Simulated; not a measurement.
Born–Oppenheimer molecular dynamics of BH4NO (7 atoms, charge 0, multiplicity 1). It starts from a relaxed structure.

Method: RKS BLYP-D4/def2-SVP.

| Property | Result |
| --- | --- |
| ensemble | NVE (velocity Verlet) |
| time step | 1 fs |
| steps asked | 250 |
| starting velocities drawn for | 500 K |
| masses | H 2.014 u |
| seed | 728056 |

Frames 2 fs apart, positions in Å, forces in eV/Å.

Velocities at 190 fs (Å/ps):

```
B 1.74 -2.88 -1.07
H -9.15 8.49 13.51
N 5.81 -0.88 -0.80
H -5.54 11.66 -0.53
H -6.04 6.62 -2.28
O -2.80 -2.48 0.78
H -6.79 14.51 -5.60
```

```xyz
7
Properties=species:S:1:pos:R:3:forces:R:3 time_fs=190 energy_less_start_eV=0.189 T=211
B 0.062 -0.094 -0.098 -0.68 0.90 -1.01
H -0.220 0.575 0.899 0.55 -0.40 0.15
N 1.295 0.037 -0.776 0.12 0.08 0.99
H 1.512 -0.476 -1.637 0.19 0.16 0.20
H 2.058 0.491 -0.250 -0.06 -0.31 -0.69
O -1.005 -0.709 -0.749 0.57 -0.28 0.47
H -1.683 -0.751 -0.060 -0.69 -0.15 -0.11
7
Properties=species:S:1:pos:R:3:forces:R:3 time_fs=192 energy_less_start_eV=0.206 T=184
B 0.065 -0.098 -0.102 -0.78 1.17 -0.57
H -0.232 0.588 0.926 0.71 -0.72 -0.40
N 1.307 0.035 -0.776 -0.91 0.06 1.37
H 1.503 -0.452 -1.637 0.40 -0.17 -0.39
H 2.046 0.502 -0.260 0.47 -0.02 -0.38
O -1.010 -0.714 -0.747 0.73 -0.18 0.47
H -1.703 -0.723 -0.072 -0.62 -0.14 -0.10
7
Properties=species:S:1:pos:R:3:forces:R:3 time_fs=194 energy_less_start_eV=0.203 T=190
B 0.064 -0.098 -0.107 -0.77 1.23 -0.20
H -0.232 0.586 0.945 0.75 -0.83 -0.69
N 1.316 0.034 -0.773 -1.58 -0.23 1.16
H 1.502 -0.431 -1.645 0.43 -0.22 -0.53
H 2.044 0.512 -0.278 0.88 0.27 -0.04
O -1.013 -0.720 -0.744 0.48 -0.10 0.66
H -1.734 -0.698 -0.086 -0.19 -0.12 -0.35
7
Properties=species:S:1:pos:R:3:forces:R:3 time_fs=196 energy_less_start_eV=0.147 T=276
B 0.061 -0.094 -0.114 -0.67 1.10 0.04
H -0.216 0.569 0.952 0.67 -0.73 -0.70
N 1.321 0.032 -0.766 -1.37 -0.46 0.55
H 1.508 -0.414 -1.662 0.26 0.02 -0.06
H 2.057 0.528 -0.297 0.69 0.23 -0.02
O -1.015 -0.726 -0.739 0.14 -0.03 0.74
H -1.770 -0.676 -0.107 0.27 -0.13 -0.55
7
Properties=species:S:1:pos:R:3:forces:R:3 time_fs=198 energy_less_start_eV=0.076 T=384
B 0.055 -0.085 -0.120 -0.48 0.77 0.08
H -0.188 0.538 0.945 0.49 -0.45 -0.43
N 1.322 0.028 -0.758 -0.48 -0.34 0.01
H 1.520 -0.396 -1.680 0.02 0.24 0.51
H 2.083 0.547 -0.317 -0.02 -0.13 -0.22
O -1.017 -0.732 -0.732 0.04 0.03 0.53
H -1.800 -0.655 -0.138 0.43 -0.13 -0.48
7
Properties=species:S:1:pos:R:3:forces:R:3 time_fs=200 energy_less_start_eV=0.047 T=429
B 0.048 -0.074 -0.126 -0.18 0.27 -0.15
H -0.151 0.499 0.931 0.22 0.00 0.13
N 1.321 0.024 -0.750 0.32 -0.05 -0.31
H 1.532 -0.374 -1.688 -0.17 0.26 0.72
H 2.109 0.564 -0.341 -0.68 -0.46 -0.30
O -1.018 -0.738 -0.724 0.26 0.07 0.08
H -1.823 -0.638 -0.178 0.23 -0.09 -0.17
7
Properties=species:S:1:pos:R:3:forces:R:3 time_fs=202 energy_less_start_eV=0.066 T=401
B 0.040 -0.062 -0.133 0.18 -0.25 -0.49
H -0.110 0.460 0.919 -0.05 0.45 0.77
N 1.322 0.019 -0.742 0.53 0.16 -0.39
H 1.541 -0.347 -1.684 -0.25 0.06 0.42
H 2.123 0.572 -0.369 -0.88 -0.48 -0.10
O -1.019 -0.744 -0.716 0.58 0.07 -0.38
H -1.842 -0.622 -0.221 -0.10 -0.02 0.17
7
Properties=species:S:1:pos:R:3:forces:R:3 time_fs=204 energy_less_start_eV=0.107 T=337
B 0.033 -0.051 -0.142 0.50 -0.53 -0.47
H -0.069 0.429 0.922 -0.24 0.68 1.05
N 1.324 0.015 -0.736 0.08 0.14 -0.33
H 1.546 -0.320 -1.672 -0.24 -0.26 -0.23
H 2.120 0.572 -0.400 -0.52 -0.14 0.32
O -1.018 -0.749 -0.709 0.58 0.10 -0.62
H -1.862 -0.606 -0.262 -0.15 0.01 0.29
7
Properties=species:S:1:pos:R:3:forces:R:3 time_fs=206 energy_less_start_eV=0.156 T=263
B 0.027 -0.042 -0.151 0.70 -0.49 0.17
H -0.034 0.410 0.944 -0.35 0.60 0.69
N 1.326 0.012 -0.730 -0.62 -0.13 -0.42
H 1.545 -0.297 -1.664 -0.21 -0.49 -0.76
H 2.108 0.569 -0.424 0.11 0.38 0.76
O -1.016 -0.755 -0.704 0.16 0.16 -0.63
H -1.885 -0.590 -0.297 0.20 -0.02 0.19
7
Properties=species:S:1:pos:R:3:forces:R:3 time_fs=208 energy_less_start_eV=0.199 T=196
B 0.024 -0.034 -0.161 0.75 -0.34 1.09
H -0.004 0.404 0.978 -0.42 0.39 -0.02
N 1.326 0.008 -0.726 -0.80 -0.35 -0.84
H 1.541 -0.283 -1.670 -0.24 -0.48 -0.66
H 2.098 0.574 -0.435 0.41 0.61 0.93
O -1.014 -0.760 -0.699 -0.27 0.25 -0.59
H -1.903 -0.575 -0.328 0.58 -0.08 0.09
7
Properties=species:S:1:pos:R:3:forces:R:3 time_fs=210 energy_less_start_eV=0.224 T=157
B 0.023 -0.028 -0.166 0.64 -0.28 1.76
H 0.017 0.404 1.013 -0.48 0.20 -0.63
N 1.325 0.003 -0.724 -0.21 -0.16 -1.29
H 1.532 -0.278 -1.688 -0.30 -0.27 -0.07
H 2.094 0.589 -0.427 0.03 0.27 0.70
O -1.013 -0.764 -0.697 -0.30 0.33 -0.59
H -1.911 -0.561 -0.358 0.62 -0.09 0.12
7
Properties=species:S:1:pos:R:3:forces:R:3 time_fs=212 energy_less_start_eV=0.241 T=131
B 0.025 -0.022 -0.166 0.44 -0.38 1.96
H 0.029 0.409 1.035 -0.50 0.10 -0.95
N 1.323 -0.002 -0.725 0.49 0.28 -1.38
H 1.517 -0.279 -1.707 -0.29 -0.06 0.47
H 2.091 0.608 -0.407 -0.56 -0.31 0.26
O -1.012 -0.768 -0.695 0.16 0.39 -0.63
H -1.908 -0.548 -0.385 0.25 -0.02 0.27
```

Of the whole run (250 fs, mean temperature of the second half 255 K): The conserved energy stayed within 0.52 meV per atom of its start (net change 0.32 meV per atom), so the integration is sound. Over the second half the temperature averaged 0.51 of the 500 K drawn at the start: a run that starts near a minimum puts about half its kinetic energy into the potential. A run of 0.25 ps of so small a system gives no equilibrium averages.

Run time: 5 min on 1 thread of Arm Neoverse V1, on a shared host, peak memory 0.099 GiB.
